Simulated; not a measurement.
**Worked example: correlation energy of HCSi, quartet**

Geometry: a point of a stretch scan, not a stationary point.

| atom | x (Å) | y (Å) | z (Å) |
| --- | --- | --- | --- |
| Si | 0.0000 | -0.0451 | 2.6276 |
| C | 0.0000 | -0.3442 | -0.9068 |
| H | 0.0000 | 0.3894 | -1.7208 |

Basis 6-31G. Only valence electrons are correlated (noble-gas cores frozen), which leaves 9 electrons in 18 orbitals. Prefix R: restricted or restricted open-shell reference.

Full CI is exact within this basis and frozen core; it isn't the basis-set limit.

Runs differ by some tens of microhartree through their thresholds and, for an open shell, their frozen cores, so steps under 0.03 kcal/mol mean nothing.

```
    level  total energy (hartree)
      RHF             -327.084004
     RMP2             -327.144940
    RCCSD             -327.173306
 RCCSD(T)             -327.174424
   RCCSDT             -327.176360
RCCSDT(Q)             -327.176980
 RCCSDTQ*             -327.177760
  full CI             -327.177870
```

Problem. What is the correlation energy at full CI, and what share of it do RMP2 and RCCSD recover?

Solution. E(corr) = -327.177870 − (-327.084004) = -0.093866 hartree = -2.554 eV. RMP2: -0.060936 / -0.093866 = 64.92 %. RCCSD: -0.089302 / -0.093866 = 95.14 %.

Problem. By how many kcal/mol does RCCSD(T) miss full CI (1 hartree = 627.509 kcal/mol), and which steps make up the rest?

Solution. -327.174424 − (-327.177870) = 0.003446 hartree = 2.16 kcal/mol. Steps: RCCSDT − RCCSD(T) = -1.21, RCCSDT(Q) − RCCSDT = -0.39, RCCSDTQ − RCCSDT(Q) = -0.49, full CI − RCCSDTQ = -0.07 kcal/mol. With more than one leading determinant such errors change with state and geometry, and needn't cancel in differences.

An asterisk marks runs whose energy the program itself flagged as in doubt.

Cost: 22 timed runs behind this (inputs of 3 atoms) took 0.91 to 85 s of wall time each (median 3.6 s), on 1 to 2 threads of AMD EPYC 7R13, plus one NVIDIA H100 GPU for 3 of the runs. Of these: CCSD(T)/6-31G (2 runs), 3.6 to 9.5 s each on one thread; CCSDT(Q)/6-31G (2 runs), 11 to 15 s each on one thread; CCSDTQ/6-31G (2 runs), 55 to 85 s each on one NVIDIA H100 GPU, with 2 threads. This isn't a like-for-like benchmark. The hosts and some GPUs were shared, so the times are rough. The program was a development build.
